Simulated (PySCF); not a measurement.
# UCCSD(T)/6-311++G(3df,3pd) run of HO2 (hydroperoxy)

Aim: the vertical ionisation energy of HO2 (hydroperoxy) at UCCSD(T)/6-311++G(3df,3pd), from 2 runs. Input form: a Python script.

The calculation is run with PySCF 2.14.0.

## Step 1: The structure to begin with

HO2 has 3 atoms, charge 0, and is taken as a doublet. As SMILES, `[O]O`. Geometry: relaxed at GFN2-xTB.

Bond lengths: O1–O2 1.302 Å, O2–H3 0.983 Å. Angles: O1–O2–H3 108.4°.

## Step 2: The energy at UCCSD(T)/6-311++G(3df,3pd)

job.py reads:

```python
from pyscf import gto, scf, cc

molecule = gto.Mole()
molecule.atom = [
    ('O', (-0.366460, 0.947510, -0.094170)),
    ('O', (-0.239810, -0.346560, -0.168450)),
    ('H', (0.606270, -0.600950, 0.262620)),
]
molecule.spin = 1
molecule.verbose = 3
molecule.basis = '6-311++g(3df,3pd)'
molecule.max_memory = 1860
molecule.build()

mf = scf.UHF(molecule)
mf.conv_tol = 1e-10
mf.kernel()
if not mf.converged:
    mf = mf.newton().run(mf.mo_coeff, mf.mo_occ)

mycc = cc.CCSD(mf, frozen=2)
mycc.kernel()
e_t = mycc.ccsd_t()
e_tot = mycc.e_tot + e_t
print(f'total energy: {e_tot:.8f} hartree')
```

Launch:

```
$ OMP_NUM_THREADS=1 python job.py
```

Standard output:

```text
converged SCF energy = -150.233763887638  <S^2> = 0.76313024  2S+1 = 2.0130874
E(UCCSD) = -150.694949746939  E_corr = -0.4611858593005903
UCCSD(T) correction = -0.0175296079960228
total energy: -150.71247935 hartree
```

Wall time 1.7 min (1 thread of Arm Neoverse V2, shared host); peak memory 3.5 GiB.

## Step 3: The singlet cation

input.py reads:

```python
from pyscf import gto, scf, cc

mol = gto.Mole()
mol.atom = '''
O   -0.366460   0.947510  -0.094170
O   -0.239810  -0.346560  -0.168450
H    0.606270  -0.600950   0.262620
'''
mol.verbose = 4
mol.basis = '6-311++g(3df,3pd)'
mol.max_memory = 1860
mol.spin = 0
mol.charge = 1
mol.build()

mf = scf.RHF(mol)
mf.conv_tol = 1e-10
mf.kernel()
if not mf.converged:
    mf = mf.newton().run(mf.mo_coeff, mf.mo_occ)

mycc = cc.CCSD(mf, frozen=2)
mycc.kernel()
e_t = mycc.ccsd_t()
energy = mycc.e_tot + e_t
print('E = %.10f Eh' % energy)
```

Launch:

```
$ OMP_NUM_THREADS=1 python input.py
```

Standard output:

```text
PySCF version 2.14.0

[INPUT] num. atoms = 3
[INPUT] num. electrons = 16
[INPUT] charge = 1
[INPUT] spin (= nelec alpha-beta = 2S) = 0
[INPUT] symmetry False subgroup None
[INPUT] Mole.unit = angstrom
[INPUT] Symbol           X                Y                Z      unit          X                Y                Z       unit  Magmom
[INPUT]  1 O     -0.366460000000   0.947510000000  -0.094170000000 AA   -0.692509035608   1.790534400287  -0.177955509150 Bohr   0.0
[INPUT]  2 O     -0.239810000000  -0.346560000000  -0.168450000000 AA   -0.453175221932  -0.654903485729  -0.318324365683 Bohr   0.0
[INPUT]  3 H      0.606270000000  -0.600950000000   0.262620000000 AA    1.145684257540  -1.135630914557   0.496279874833 Bohr   0.0

nuclear repulsion = 32.5829639831539
number of shells = 34
number of NR pGTOs = 124
number of NR cGTOs = 96
basis = 6-311++g(3df,3pd)
ecp = {}

******** <class 'pyscf.scf.hf.RHF'> ********
method = RHF
initial guess = minao
damping factor = 0
level_shift factor = 0
DIIS = <class 'pyscf.scf.diis.CDIIS'>
diis_start_cycle = 1
diis_space = 8
diis_damp = 0
SCF conv_tol = 1e-10
SCF conv_tol_grad = None
SCF max_cycles = 50
direct_scf = True
direct_scf_tol = 1e-13
Set gradient conv threshold to 1e-05
Initial guess from minao.
init E= -150.166908553538
  HOMO = -0.331997621736186  LUMO = -0.270801267463902  gap/eV = 1.66524
cycle= 1 E= -149.645589340954  delta_E= 0.521  |g|= 0.728  |ddm|= 1.33
  HOMO = -1.00651802645335  LUMO = -0.51472560086215  gap/eV = 13.38235
cycle= 2 E= -149.733891313026  delta_E= -0.0883  |g|= 0.467  |ddm|= 0.537
  HOMO = -0.962885669154389  LUMO = -0.425008055563012  gap/eV = 14.63640
cycle= 3 E= -149.760954176449  delta_E= -0.0271  |g|= 0.155  |ddm|= 0.258
  HOMO = -0.934864681038178  LUMO = -0.389802962288329  gap/eV = 14.83188
cycle= 4 E= -149.765752115046  delta_E= -0.0048  |g|= 0.0645  |ddm|= 0.113
  HOMO = -0.943069420937661  LUMO = -0.388622756662798  gap/eV = 15.08726
cycle= 5 E= -149.766885839439  delta_E= -0.00113  |g|= 0.0218  |ddm|= 0.0371
  HOMO = -0.944719291031141  LUMO = -0.387068208816089  gap/eV = 15.17446
cycle= 6 E= -149.767358871981  delta_E= -0.000473  |g|= 0.0136  |ddm|= 0.0298
  HOMO = -0.946436294445391  LUMO = -0.38709526266797  gap/eV = 15.22044
cycle= 7 E= -149.767609365321  delta_E= -0.00025  |g|= 0.00335  |ddm|= 0.0342
  HOMO = -0.946013357387237  LUMO = -0.386720445700263  gap/eV = 15.21914
cycle= 8 E= -149.767625017574  delta_E= -1.57e-05  |g|= 0.000663  |ddm|= 0.00993
  HOMO = -0.945964601300105  LUMO = -0.386710951939051  gap/eV = 15.21807
cycle= 9 E= -149.767625336693  delta_E= -3.19e-07  |g|= 0.000193  |ddm|= 0.00124
  HOMO = -0.945965912452102  LUMO = -0.386695360832761  gap/eV = 15.21853
cycle= 10 E= -149.767625368427  delta_E= -3.17e-08  |g|= 5.91e-05  |ddm|= 0.000383
  HOMO = -0.945971223040388  LUMO = -0.386699833507087  gap/eV = 15.21855
cycle= 11 E= -149.767625371567  delta_E= -3.14e-09  |g|= 1.59e-05  |ddm|= 0.000129
  HOMO = -0.945971259526765  LUMO = -0.386698718011601  gap/eV = 15.21858
cycle= 12 E= -149.767625371699  delta_E= -1.32e-10  |g|= 2.54e-06  |ddm|= 2.62e-05
  HOMO = -0.945971212218467  LUMO = -0.386698777455976  gap/eV = 15.21858
cycle= 13 E= -149.767625371703  delta_E= -4.26e-12  |g|= 6.49e-07  |ddm|= 3.85e-06
  HOMO = -0.945971310167927  LUMO = -0.386698868861998  gap/eV = 15.21858
Extra cycle  E= -149.767625371704  delta_E= -7.96e-13  |g|= 2.7e-07  |ddm|= 6.79e-07
converged SCF energy = -149.767625371704

******** <class 'pyscf.cc.ccsd.CCSD'> ********
CC2 = 0
CCSD nocc = 6, nmo = 94
frozen orbitals 2
max_cycle = 50
direct = 0
conv_tol = 1e-07
conv_tol_normt = 1e-05
diis_space = 6
diis_start_cycle = 0
diis_start_energy_diff = 1e+09
Init t2, MP2 energy = -150.253039696001  E_corr(MP2) -0.485414324297351
Init E_corr(CCSD) = -0.485414324297377
cycle = 1  E_corr(CCSD) = -0.453421607439196  dE = 0.0319927169  norm(t1,t2) = 0.104565
cycle = 2  E_corr(CCSD) = -0.487246349318451  dE = -0.0338247419  norm(t1,t2) = 0.0534433
cycle = 3  E_corr(CCSD) = -0.481930443696935  dE = 0.00531590562  norm(t1,t2) = 0.0376438
cycle = 4  E_corr(CCSD) = -0.486210582183942  dE = -0.00428013849  norm(t1,t2) = 0.0160772
cycle = 5  E_corr(CCSD) = -0.487971586211768  dE = -0.00176100403  norm(t1,t2) = 0.00465466
cycle = 6  E_corr(CCSD) = -0.487347190587004  dE = 0.000624395625  norm(t1,t2) = 0.00157723
cycle = 7  E_corr(CCSD) = -0.487453111748939  dE = -0.000105921162  norm(t1,t2) = 0.000649478
cycle = 8  E_corr(CCSD) = -0.487417325325564  dE = 3.57864234e-05  norm(t1,t2) = 0.000336494
cycle = 9  E_corr(CCSD) = -0.487417604608681  dE = -2.79283118e-07  norm(t1,t2) = 0.000154182
cycle = 10  E_corr(CCSD) = -0.487410124713411  dE = 7.47989527e-06  norm(t1,t2) = 6.98861e-05
cycle = 11  E_corr(CCSD) = -0.48742010929507  dE = -9.98458166e-06  norm(t1,t2) = 3.68562e-05
cycle = 12  E_corr(CCSD) = -0.487417015268664  dE = 3.09402641e-06  norm(t1,t2) = 1.22569e-05
cycle = 13  E_corr(CCSD) = -0.487417621353908  dE = -6.06085244e-07  norm(t1,t2) = 6.08618e-06
cycle = 14  E_corr(CCSD) = -0.487417213106904  dE = 4.08247004e-07  norm(t1,t2) = 1.78718e-06
cycle = 15  E_corr(CCSD) = -0.487417177161993  dE = 3.59449107e-08  norm(t1,t2) = 7.95741e-07
CCSD converged
E(CCSD) = -150.2550425488659  E_corr = -0.4874171771619928
CCSD(T) correction = -0.0278403180152011
E = -150.2828828669 Eh
```

Wall time 20 s (1 thread of Arm Neoverse V2, shared host); peak memory 0.54 GiB.

## Step 4: Summary of results

At UCCSD(T)/6-311++G(3df,3pd), 2 core orbitals frozen:

| quantity | value |
| --- | --- |
| doublet HO2: total energy | -150.71248 Eh |
| doublet HO2: dipole moment (Hartree–Fock density) | 2.05 D |
| doublet HO2: HOMO energy (Hartree–Fock orbitals) (highest over α and β) | -13.07 eV |
| doublet HO2: LUMO energy (Hartree–Fock orbitals) (lowest over α and β) | 1.18 eV |
| doublet HO2: correlation energy (2 core orbitals frozen) | -478.7 mEh |
| doublet HO2: (T) correction | -17.53 mEh |
| doublet HO2: ⟨S²⟩ of the reference determinant | 0.763 |
| doublet HO2: T1 diagnostic | 0.032 |
| singlet cation: total energy | -150.28288 Eh |
| singlet cation: HOMO energy (Hartree–Fock orbitals) | -25.74 eV |
| singlet cation: LUMO energy (Hartree–Fock orbitals) | -10.52 eV |
| singlet cation: HOMO–LUMO gap (Hartree–Fock orbitals) | 15.22 eV |
| singlet cation: correlation energy (2 core orbitals frozen) | -515.3 mEh |
| singlet cation: (T) correction | -27.84 mEh |
| singlet cation: T1 diagnostic | 0.040 |
| vertical ionisation energy (to the singlet cation) | 11.690 eV |

**Reading.** The vertical ionisation energy comes to 11.69 eV (1128 kJ/mol). Only the singlet of the ionised species was computed; a triplet could lie lower. The triples (doublet HO2) make up 3.7 % of the correlation energy. The T1 diagnostic (singlet cation) of 0.040 is above the customary mark for such species, so a single reference may not serve. Mulliken charges (singlet cation) of the mean-field density run from -0.07 on O2 to +0.68 on H3; in a basis this large or diffuse they mean little. The triples (singlet cation) make up 5.4 % of the correlation energy.
